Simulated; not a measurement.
The input, for the program:

```yaml
crystal:
  periodic: [false, false, false]
  atoms:
    - {symbol: Br, position_ang: [0.000000, 0.000000, 0.000000]}
    - {symbol: Na, position_ang: [0.000000, 0.000000, 2.790000]}
basis:
  gaussian: {orbitals: cc-pVDZ}
magnetization: {spin_polarized: false}
correlation: {method: ccsdt_q_b, electrons: outside_noble_gas}
scf: {omitted_lower_state_checks: [cluster_reference]}
output: {forces: true}
```

```sh
$ dft run in.yaml --threads 1 --pin off --events-out ev --progress --plain --max-ram 2393MiB
```

Output:

```
these checks for a lower state are left out or cut short: cluster_reference
827 factors; integrals over basis functions are off by at most 1.8e-7 eV
mean field evaluation 1: about -74403.8554 eV, gradient 1.3e1 eV
mean field evaluation 2: about -74403.8687 eV, gradient 1.3e1 eV
mean field evaluation 4: about -74404.5939 eV, gradient 5.4e-1 eV
mean field evaluation 8: about -74404.6016 eV, gradient 2.1e-4 eV
mean field -74404.60158433 eV, -2734.3186749738 hartree, gradient 3.4e-6 eV, S^2 0.000000; 0 other end points of the search recorded, 0 dependent functions left out
19 core orbitals not correlated: weight in the atoms' cores, before any rotation towards them, 1.000 or more for the frozen orbitals, at most 0.000 for the correlated occupied ones
reference -74404.60158433 eV, -2734.3186749738 hartree; 4, 4 occupied and 22, 22 virtual orbitals, 827 factors
second order -3.27950543 eV of doubles, -0.00000000 eV of singles
cycle   1  -3.50777717 eV  change   -2.3e-1 eV  update   4.1e-2
cycle   2  -3.58326235 eV  change   -7.5e-2 eV  update   1.8e-2
cycle   3  -3.62210832 eV  change   -3.9e-2 eV  update   1.2e-2
cycle   4  -3.61946994 eV  change    2.6e-3 eV  update   4.2e-3
cycle   5  -3.61752124 eV  change    1.9e-3 eV  update   2.8e-3
cycle   6  -3.61773094 eV  change   -2.1e-4 eV  update   8.5e-4
cycle   7  -3.61772465 eV  change    6.3e-6 eV  update   4.5e-4
cycle   8  -3.61768336 eV  change    4.1e-5 eV  update   1.6e-4
cycle   9  -3.61770021 eV  change   -1.7e-5 eV  update   7.3e-5
cycle  10  -3.61771781 eV  change   -1.8e-5 eV  update   3.4e-5
cycle  11  -3.61770604 eV  change    1.2e-5 eV  update   1.5e-5
cycle  12  -3.61770757 eV  change   -1.5e-6 eV  update   6.5e-6
cycle  13  -3.61770724 eV  change    3.3e-7 eV  update   2.8e-6
cycle  14  -3.61770644 eV  change    8.0e-7 eV  update   1.0e-6
cycle  15  -3.61770634 eV  change    1.0e-7 eV  update   3.8e-7
perturbative correction -0.00735153 eV, -0.0002701639 hartree
the calculation of the forces begins
mean field evaluation 16: about -74404.6016 eV, gradient 3.4e-6 eV
Total energy: -74408.22664220 eV, -2734.4518933933 hartree
Atom 0 at     0.000000     0.000000     0.000000 Å, force    -0.000000     0.000000     0.881746 eV/Å
Atom 1 at     0.000000     0.000000     2.790000 Å, force     0.000000    -0.000000    -0.881746 eV/Å
Dipole moment:    -0.000000     0.000000     2.093624 e Å
Checks for a lower state left out: cluster_reference
```

Forces (eV/Å):
```
Br   0.000  0.000  0.882
Na   0.000  0.000 -0.882
```

Ran on 1 thread of INTEL XEON PLATINUM 8581C, shared host: 7 s wall, 0.26 GiB peak host memory.

Hardware: one thread of Intel Xeon Platinum 8581C. The machine was shared, and the program was a development build.
